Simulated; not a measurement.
Born–Oppenheimer molecular dynamics of BH4NO (7 atoms, charge 0, multiplicity 1). It goes on from the last frame of an earlier run, with new velocities.

The calculation used an electronic-structure code, RKS PBE0/def2-SVP.

| Property | Result |
| --- | --- |
| ensemble | NVE (velocity Verlet) |
| time step | 0.5 fs |
| steps asked | 100 |
| starting velocities drawn for | 1500 K |
| seed | 922452 |

Frames 2.5 fs apart, positions in Å.

Velocities at 10 fs (Å/ps):

```
B -6.78 -1.93 -4.36
N 6.94 1.60 0.26
H -52.57 -4.54 24.70
H -4.44 0.30 30.59
H 22.58 -6.44 -0.39
O 0.59 0.81 0.25
H 1.33 -3.62 -15.63
```

```xyz
7
Properties=species:S:1:pos:R:3 time_fs=10 energy_less_start_eV=0.627 T=535
B 0.030 -0.029 0.019
N -0.005 -0.105 1.491
H -1.066 -0.064 1.679
H 0.589 0.541 2.074
H 0.839 0.141 -1.016
O -1.043 -0.334 -0.745
H -1.852 -0.584 -0.281
7
Properties=species:S:1:pos:R:3 time_fs=12.5 energy_less_start_eV=0.567 T=630
B 0.018 -0.034 0.005
N 0.008 -0.098 1.489
H -1.101 -0.074 1.748
H 0.548 0.512 2.123
H 0.899 0.132 -0.942
O -1.044 -0.332 -0.744
H -1.856 -0.594 -0.313
7
Properties=species:S:1:pos:R:3 time_fs=15 energy_less_start_eV=0.032 T=1448
B 0.015 -0.039 -0.006
N 0.006 -0.089 1.481
H -0.939 -0.087 1.808
H 0.494 0.457 2.137
H 0.959 0.137 -0.743
O -1.050 -0.333 -0.745
H -1.877 -0.606 -0.328
7
Properties=species:S:1:pos:R:3 time_fs=17.5 energy_less_start_eV=0.076 T=1387
B 0.020 -0.043 -0.006
N 0.002 -0.080 1.460
H -0.837 -0.120 1.902
H 0.516 0.437 2.165
H 1.046 0.161 -0.510
O -1.062 -0.335 -0.749
H -1.887 -0.609 -0.333
7
Properties=species:S:1:pos:R:3 time_fs=20 energy_less_start_eV=0.145 T=1281
B 0.024 -0.049 0.009
N 0.003 -0.070 1.432
H -0.913 -0.188 2.041
H 0.605 0.417 2.144
H 1.177 0.204 -0.320
O -1.075 -0.338 -0.755
H -1.881 -0.603 -0.324
7
Properties=species:S:1:pos:R:3 time_fs=22.5 energy_less_start_eV=0.295 T=1051
B 0.029 -0.054 0.034
N -0.006 -0.057 1.417
H -0.895 -0.256 2.071
H 0.695 0.357 2.026
H 1.275 0.248 -0.190
O -1.084 -0.341 -0.763
H -1.882 -0.595 -0.288
7
Properties=species:S:1:pos:R:3 time_fs=25 energy_less_start_eV=0.256 T=1104
B 0.038 -0.059 0.057
N -0.027 -0.046 1.418
H -0.754 -0.299 1.986
H 0.797 0.281 1.876
H 1.273 0.272 -0.133
O -1.087 -0.343 -0.771
H -1.869 -0.581 -0.244
7
Properties=species:S:1:pos:R:3 time_fs=27.5 energy_less_start_eV=0.255 T=1104
B 0.045 -0.062 0.070
N -0.043 -0.032 1.420
H -0.732 -0.383 1.999
H 0.906 0.200 1.760
H 1.182 0.275 -0.162
O -1.083 -0.343 -0.776
H -1.828 -0.556 -0.211
7
Properties=species:S:1:pos:R:3 time_fs=30 energy_less_start_eV=0.368 T=939
B 0.041 -0.066 0.070
N -0.048 -0.016 1.426
H -0.797 -0.498 2.109
H 0.945 0.098 1.694
H 1.083 0.273 -0.285
O -1.070 -0.343 -0.778
H -1.795 -0.531 -0.181
7
Properties=species:S:1:pos:R:3 time_fs=32.5 energy_less_start_eV=-0.012 T=1520
B 0.021 -0.072 0.057
N -0.057 -0.005 1.446
H -0.725 -0.525 2.115
H 0.918 -0.018 1.700
H 1.043 0.284 -0.483
O -1.050 -0.341 -0.776
H -1.785 -0.511 -0.161
7
Properties=species:S:1:pos:R:3 time_fs=35 energy_less_start_eV=0.257 T=1112
B -0.006 -0.075 0.034
N -0.066 0.001 1.471
H -0.583 -0.500 2.050
H 0.893 -0.129 1.779
H 1.013 0.286 -0.680
O -1.030 -0.340 -0.770
H -1.782 -0.495 -0.178
7
Properties=species:S:1:pos:R:3 time_fs=37.5 energy_less_start_eV=0.326 T=996
B -0.023 -0.072 0.009
N -0.060 0.013 1.483
H -0.605 -0.597 2.107
H 0.875 -0.210 1.881
H 0.942 0.259 -0.797
O -1.015 -0.341 -0.763
H -1.798 -0.486 -0.228
```

Of the whole run (50 fs, mean temperature of the second half 1055 K): The conserved energy stayed within 1.2 meV per atom of its start (net change 0.9 meV per atom), so the integration is sound. A run of 0.05 ps of so small a system gives no equilibrium averages.

Time of the run: 2.2 min on 1 thread of Arm Neoverse V1, with other jobs on the host, peak memory 0.1 GiB.
